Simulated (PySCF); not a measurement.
Isomers of C4H8NO (doublet state), one GFN2-xTB conformer each. Single-point energies are computed at B3LYP/pcH-1 (PySCF, gas phase, no added dispersion term), electronic only. GFN2-xTB treats the open shell by occupation alone, and not every SCF solution was tested for stability.

Question: Rank them by B3LYP/pcH-1 energy, lowest first (kcal/mol).
A. `[H]/[N:6]=[CH:5]\[CH:4][O:3][CH2:2][CH3:1]` (doublet state) with C1–C2–O3–C4 -79°, C2–O3–C4–C5 173°, O3–C4–C5–N6 179°
B. `[CH2:1][C:2](=[O:3])[N:4]([CH3:5])[CH3:6]` (doublet state) with H–C1–C2–O3 -4° and 166°, C1–C2–N4–C5 171°
C. `[CH3:1][CH2:2][CH:3][C:4]([NH2:5])=[O:6]` (doublet state) with C1–C2–C3–C4 -145°, C2–C3–C4–N5 -178°, C3–C4–N5–H -174° and -12°
D. `[H]/[N:6]=[CH:5]\[CH2:4][O:3][CH:2][CH3:1]` (doublet state) with C1–C2–O3–C4 -49°, C2–O3–C4–C5 -56°, O3–C4–C5–N6 17°

Answer: C (0.0), B (17.3), A (28.3), D (46.5).

GFN2-xTB itself gives, in the same order: 0.0, 3.8, 15.4, 34.0. Both levels put the same isomer lowest; measured from each level's own lowest isomer, the values differ by up to 13.5 kcal/mol ([CH2]C(=O)N(C)C: 3.8 against 17.3).

Cost: 4 timed runs behind this (inputs of 14 atoms) took 35 to 46 s of wall time each, on one thread of Arm Neoverse V1 or Arm Neoverse V2 (where recorded). Some hosts were shared with other jobs, which can slow a run.
